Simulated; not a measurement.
Reaction: C2H3N (acetonitrile, SMILES CC#N) → C2H3N (SMILES C[N+]#[C-])
Each species at its own B3LYP-D3(BJ)/def2-TZVP minimum.

Property: isomerisation energy (0 K, harmonic B3LYP-D3(BJ) zero-point energies), in kcal/mol. UHF or UKS for unpaired electrons; spin-orbit terms are left out. CBS(X,Y): correlation extrapolated as X^-3, Hartree-Fock from the larger set (Q,5: extrapolated as (X+1)exp(-9√X)). A bracket is a step between two methods taken in the basis named. The functionals are non-relativistic, so their differences from the composite value include any scalar relativity. 'core' is core correlation in cc-pwCVTZ, 'X2C' scalar relativity in cc-pVTZ-DK, both at CCSD(T).

CCSD(T)/CBS(cc-pVQZ,cc-pV5Z) + [CCSDT(Q) - CCSD(T)]/cc-pVDZ + core + X2C gives 24.6 kcal/mol.

### Question
How far off this value is PBE/def2-TZVPD, in which direction, and which of these levels come nearer: r2SCAN/def2-TZVPD, B3LYP/def2-TZVPD, PBE0/def2-TZVPD, wB97M-V/def2-TZVPD, CCSD(T)/CBS(cc-pVQZ,cc-pV5Z) + core + X2C?

### Answer
PBE gives 24.8 kcal/mol, 0.2 kcal/mol above it. Differences of the others: r2SCAN/def2-TZVPD 0.1; B3LYP/def2-TZVPD -1.2; PBE0/def2-TZVPD -0.6; wB97M-V/def2-TZVPD -2.2; CCSD(T)/CBS(cc-pVQZ,cc-pV5Z) + core + X2C -0.1 kcal/mol. Nearer than PBE by these figures: r2SCAN/def2-TZVPD, CCSD(T)/CBS(cc-pVQZ,cc-pV5Z) + core + X2C. All three lie so close to the composite value that its small-basis steps could change their order; B3LYP, PBE0 and wB97M-V are clearly further off.
